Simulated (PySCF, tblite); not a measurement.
C₄H₉O (charge -1).
SMILES with atom numbers: `[CH3:1][C:2]([CH3:3])([CH3:4])[O-:5]` (hydrogens: H6, H7, H8 on C1; H9, H10, H11 on C3; H12, H13, H14 on C4)

Computed with GFN2-xTB (tblite), gas phase: Langevin dynamics at 200 K from the optimised GFN2-xTB geometry, time step 0.5 fs, friction 0.01 fs⁻¹, 2000 steps. Over the second half of the run the saved frames average 182 K.

Frame at 250 fs, instantaneous temperature 154 K:
```
atom  x, y, z in Å
C1      0.958   -0.715   -0.917
C2      0.220   -0.427    0.469
C3     -1.146   -1.279    0.353
C4     -0.177    1.079    0.374
O5      0.939   -0.736    1.510
H6      0.208   -0.820   -1.726
H7      1.649    0.054   -1.133
H8      1.375   -1.718   -0.888
H9     -1.788   -0.833   -0.374
H10    -1.505   -1.252    1.356
H11    -1.013   -2.350    0.076
H12     0.722    1.662    0.479
H13    -0.786    1.260   -0.519
H14    -0.819    1.424    1.248
```

Frame at 425 fs, instantaneous temperature 206 K:
```
atom  x, y, z in Å
C1      1.188   -0.898   -0.788
C2      0.339   -0.682    0.492
C3     -0.980   -1.418    0.161
C4     -0.044    0.856    0.432
O5      0.918   -1.062    1.609
H6      0.598   -0.619   -1.607
H7      2.097   -0.307   -0.747
H8      1.406   -1.924   -0.830
H9     -1.391   -1.330   -0.877
H10    -1.694   -1.140    0.931
H11    -0.761   -2.451    0.334
H12     0.713    1.681    0.468
H13    -0.705    1.102   -0.414
H14    -0.663    1.059    1.353
```

Frame at 625 fs, instantaneous temperature 270 K:
```
atom  x, y, z in Å
C1      1.386   -0.759   -0.676
C2      0.475   -0.456    0.689
C3     -0.695   -1.492    0.665
C4     -0.159    0.951    0.399
O5      1.146   -0.531    1.815
H6      0.681   -0.663   -1.535
H7      2.172   -0.059   -0.783
H8      1.655   -1.817   -0.648
H9     -1.090   -1.653   -0.353
H10    -1.515   -1.130    1.254
H11    -0.291   -2.421    0.998
H12     0.540    1.747    0.178
H13    -0.813    0.944   -0.468
H14    -0.734    1.299    1.284
```

Frame at 800 fs, instantaneous temperature 154 K:
```
atom  x, y, z in Å
C1      1.455   -1.079   -0.461
C2      0.607   -0.426    0.773
C3     -0.692   -1.363    0.998
C4      0.009    0.903    0.159
O5      1.311   -0.255    1.843
H6      0.778   -1.274   -1.295
H7      2.181   -0.314   -0.782
H8      2.002   -1.995   -0.112
H9     -1.389   -1.424    0.185
H10    -1.231   -1.000    1.878
H11    -0.253   -2.294    1.236
H12     0.856    1.567   -0.007
H13    -0.606    0.708   -0.787
H14    -0.622    1.296    0.953
```

Frame at 1000 fs, instantaneous temperature 215 K:
```
atom  x, y, z in Å
C1      1.216   -0.998   -0.573
C2      0.622   -0.508    0.850
C3     -0.715   -1.276    1.085
C4      0.172    1.026    0.603
O5      1.478   -0.661    1.839
H6      0.546   -0.776   -1.430
H7      2.146   -0.427   -0.720
H8      1.428   -2.073   -0.488
H9     -1.550   -0.791    0.559
H10    -1.014   -1.231    2.176
H11    -0.710   -2.325    0.912
H12     1.102    1.621    0.440
H13    -0.475    1.228   -0.242
H14    -0.281    1.277    1.531
```

Q: What do single points at PBE0/pcSseg-1 (PySCF, gas phase) give on these frames?

A: 
```csv
t (fs),GFN2-xTB E above start (eV),DFT E above lowest frame (eV),HOMO (eV),LUMO (eV)
250,0.30,0.12,0.56,5.84
425,0.38,0.14,0.55,5.85
625,0.25,0.08,0.58,5.82
800,0.24,0.00,0.40,5.79
1000,0.26,0.02,0.50,5.83
```

The two levels order the frames alike by energy but for pairs within 0.08 eV at one level; measured from each level's lowest frame they differ by 0.07 eV at most. The HOMO–LUMO gap runs from 5.24 to 5.39 eV. These are instantaneous structures, not minima. An orbital of positive energy is held in place by the finite basis.

Q: And the isotropic GIAO shieldings (ppm) from the same runs?

A: 
```
atom  250 fs  425 fs  625 fs  800 fs  1000 fs   mean  range
  C1   148.6   150.2   146.8   142.0    143.3  146.2    8.2
  C2   108.2   115.1   103.8   104.7    107.4  107.8   11.3
  C3   145.4   144.9   149.7   149.4    150.2  147.9    5.3
  C4   145.4   146.4   150.8   140.2    143.8  145.3   10.6
  O5   212.9   229.8   210.0   205.6    193.3  210.3   36.5
  H6    30.1    31.5    30.3    30.2     29.8   30.4    1.7
  H7    31.6    31.3    31.9    30.8     30.7   31.3    1.2
  H8    31.4    32.0    31.0    30.6     30.8   31.2    1.4
  H9    30.8    29.9    30.3    30.9     30.2   30.4    1.0
 H10    31.7    31.0    31.2    31.5     30.5   31.2    1.2
 H11    30.7    31.6    31.5    31.6     31.4   31.4    0.9
 H12    31.2    30.5    31.2    31.0     30.9   31.0    0.7
 H13    30.1    30.3    30.6    29.2     30.6   30.2    1.4
 H14    30.2    30.6    31.0    30.8     31.3   30.8    1.1
```

The cost below is that of the whole dynamics run. Hardware: Intel Xeon Platinum 8488C, one thread, shared host. Cost: 6.2 s wall, 0.18 GiB resident at most.
